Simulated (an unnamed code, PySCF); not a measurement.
Bond length: HF/3-21G against CCSD(T) for 7 species with C–H bonds (Å; each level at its own relaxed geometries; PySCF for HF/3-21G; the unnamed code for the rest; where no basis is named, def2-TZVP; correlated levels with the program's default frozen cores; DFT functionals carry a dispersion term only where D3 is named; B3LYP without a tag has the VWN-RPA local term).

| species | quantity | HF/3-21G |
|---|---|---|
| methane, singlet | mean C–H bond | 1.083 |
| Li(Me), singlet | mean C–H bond | 1.094 |
| [Al(Me)H]+, singlet | mean C–H bond | 1.087 |
| hydrogen cyanide, singlet | mean C–H bond | 1.050 |
| [CHF2]+, singlet | mean C–H bond | 1.073 |
| [Be(Me)]+, singlet | mean C–H bond | 1.088 |
| [C(O)H]+, singlet | mean C–H bond | 1.077 |

In which direction, and by how much, should these HF/3-21G values differ from CCSD(T)?

Over these rows HF/3-21G lies above CCSD(T) in 0 and below it in 7. Mean signed difference -0.014 Å (median -0.009), mean absolute 0.014 Å. Range: -0.024 ([CHF2]+, singlet) to -0.007 (Li(Me), singlet); nearest: Li(Me), singlet.

```
species                         quantity  HF/3-21G  B3LYP/6-31G*    MP2  CCSD(T)  HF/3-21G − CCSD(T)
-------------------------  -------------  --------  ------------  -----  -------  ------------------
[CHF2]+, singlet           mean C–H bond     1.073         1.097  1.094    1.097              -0.024
hydrogen cyanide, singlet  mean C–H bond     1.050         1.070  1.067    1.070              -0.020
[C(O)H]+, singlet          mean C–H bond     1.077         1.099  1.094    1.097              -0.020
[Al(Me)H]+, singlet        mean C–H bond     1.087         1.097  1.093    1.096              -0.009
methane, singlet           mean C–H bond     1.083         1.093  1.088    1.091              -0.008
[Be(Me)]+, singlet         mean C–H bond     1.088         1.098  1.093    1.096              -0.008
Li(Me), singlet            mean C–H bond     1.094         1.102  1.097    1.101              -0.007
```

CCSD(T) is a level with limits of its own, so these are differences from it and not errors. How the rows were picked: each rests on the lowest structure that CCSD(T) found for a species, here main-group singlets alone whose bonds of this kind lie within 0.06 Å of each other, and only if it has the bonds drawn (isomer and cluster sets apart). 9 such values of this class stand on points that pass the checks (modes over 15 cm⁻¹, clear bonding, no singlet with degenerate open orbitals and, where defined, T1 under 0.022 for singlets or 0.03 for open shells and <S²> within 0.1 of the pure value); d metals and atoms beyond krypton are not taken. For 7 of them HF/3-21G reaches like points (same bonds, angles within 12°, torsions within 30°, angle sums at three-coordinate atoms within 8°) that pass too; the other 2 are left out, so the spread may be understated. All of them are shown. Differences are taken before rounding.
